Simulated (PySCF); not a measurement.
Isomers of C4H12Si and their computed core-level spectra.

The calculation used delta-SCF UKS SCAN, pcX-2 on the ionised atom, pcseg-1 elsewhere, spin-free X2C (PySCF). Geometries: PBE0-D3(BJ)/def2-SVP; isolated species, one conformer each.

Line lists (1s up to Mg, 2p3/2 beyond; areas count atoms within a level, one atom standing for each set equivalent by bonding):
1. C 1s: 290.05 (area 2), 290.59 (area 2) eV; Si 2p3/2: 106.03 eV
2. C 1s: 289.79 eV; Si 2p3/2: 105.72 eV
3. C 1s: 290.21 (area 1), 290.49 (area 3) eV; Si 2p3/2: 106.30 eV

Structures:
A. `CC(C)(C)[SiH3]`
B. `C[Si](C)(C)C`
C. `CC[SiH2]CC`

Question: Match each list to its structure.

Answer: 
- 1 = C: no other candidate has these counts of sites. C 1s: 290.05 sp3 carbon bound to silicon (×2), 290.59 methyl carbon (×2); Si 2p3/2: 106.03 SiH2 silicon.
- 2 = B: no other candidate has these counts of sites. C 1s: 289.79 Si-methyl carbon (×4); Si 2p3/2: 105.72 four-coordinate silicon.
- 3 = A: no other candidate has these counts of sites. C 1s: 290.21 sp3 carbon bound to silicon, 290.49 methyl carbon (×3); Si 2p3/2: 106.30 SiH3 silicon.

Spin–orbit coupling isn't in the SCF: each 2p doublet comes from a relaxed spin-free hole plus a matrix of the shell (mean-field spin–orbit coupling and the ground-state 2p splitting), with 2p3/2 averaged over its two sublevels.

Cost: 3 timed runs behind this (inputs of 17 atoms) took 20 to 43 s of wall time each, on one thread of Intel Xeon 6975P-C (where recorded). Some hosts were shared, so the times are rough.
